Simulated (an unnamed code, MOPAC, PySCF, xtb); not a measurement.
Complex: H2O (SMILES O) (first 3 atoms) with ClF (SMILES FCl); geometry from B3LYP-D3(BJ)/def2-TZVP, rigid monomers moved along the line of their centres of mass till O1···Cl5 is 2.20 Å.
(charge 0, multiplicity 1):
| atom | x (Å) | y (Å) | z (Å) |
|---|---|---|---|
| O | -0.3291 | 0.4642 | 0.0271 |
| H | -0.7149 | -0.3333 | -0.3545 |
| H | 0.5468 | 0.5502 | -0.3677 |
| F | 0.3490 | -0.4496 | 3.7302 |
| Cl | 0.0457 | -0.0398 | 2.1399 |

Interaction energies are E(AB) − E(A) − E(B) at the monomers' geometry in the complex; basis-set methods are counterpoise corrected. Rows marked so take none.

Rows in STO-3G carry no dispersion term and start afresh at each structure. The state that PM6 reach isn't checked.

Programs: unnamed code (Gaussian orbitals); MOPAC for PM6 (differences of heats of formation); PySCF for STO-3G rows; xtb for the GFN methods.

### Question
One of these levels gives -28.7 kJ/mol for the interaction energy. Which?
A. PM6
B. GFN1-xTB
C. HF/STO-3G (no counterpoise)
D. PBE/def2-TZVPPD

### Answer
D, PBE/def2-TZVPPD. The others give -7.0 (PM6), -25.9 (GFN1-xTB), 49.0 (HF/STO-3G (no counterpoise))

The unnamed code is a quantum-chemistry and plane-wave program.
